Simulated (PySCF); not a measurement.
Input for PySCF:
```python
from pyscf import gto, scf

mol = gto.M(
    atom='''
Si    0.305349    0.301083    0.303222
Cl   -0.851349   -0.875891    1.477321
Cl    1.471334   -0.855542   -0.881862
Cl   -0.871449    1.483482   -0.845170
''',
    basis='sto-3g',
    charge=0,
    spin=3,
    verbose=5,
)

mf = scf.ROHF(mol)
mf.kernel()
```

Problem. What is the computed nuclear repulsion energy (HF/STO-3G (PySCF))?

Solution. 325.1371 Eh

Problem. Predict the Mulliken (on the basis functions themselves) charges in atom order from HF/STO-3G.

Solution. Si1 0.70, Cl2 -0.23, Cl3 -0.23, Cl4 -0.23

Problem. What dipole moment does HF/STO-3G give?

Solution. 3.03 D

Problem. What is the computed total energy (HF/STO-3G)?

Solution. -1649.0681 Eh

These values belong to the quartet set by spin=3, an excited spin state: the ground state of the SiCl3 radical is a doublet.
